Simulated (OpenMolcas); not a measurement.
# C2H3F2 (SMILES [CH2]C(F)F): the vertical energy of the quartet above the doublet, rung by rung

The species is C2H3F2 (7 atoms), meant as a doublet with charge 0. As SMILES, `[CH2]C(F)F`. The coordinates come from a PBE0-D4/def2-TZVP relaxation. This is one conformer, not always the lowest.

Each level gives the vertical energy of the quartet above the doublet (eV). The values are calculated.

```tsv
level	kind	program	value (eV)	CPU time (all runs)
UHF/def2-SVPD	Hartree–Fock	OpenMolcas	10.36	38 s
UBLYP/def2-SVPD	GGA	OpenMolcas	8.87	3.2 min
UPBE/def2-SVPD	GGA	OpenMolcas	8.84	3 min
U-r2SCAN/def2-SVPD	meta-GGA	OpenMolcas	9.24	4.7 min
UTPSS/def2-SVPD	meta-GGA	OpenMolcas	9.07	4.9 min
UB3LYP/def2-SVPD	global hybrid	OpenMolcas	9.45	3.1 min
UBHLYP/def2-SVPD	global hybrid	OpenMolcas	10.14	3.1 min
UPBE0/def2-SVPD	global hybrid	OpenMolcas	9.52	3.1 min
```

The values span 8.84 to 10.36 eV. UBHLYP/def2-SVPD lies far from functionals of the same kind, perhaps in another electronic state. CPU times are rough (shared hosts, several kinds of processor): they show what a rung costs within a factor of a few.

Hardware for the timed runs behind this: one thread of Arm Neoverse V2. The machines were shared with other jobs.
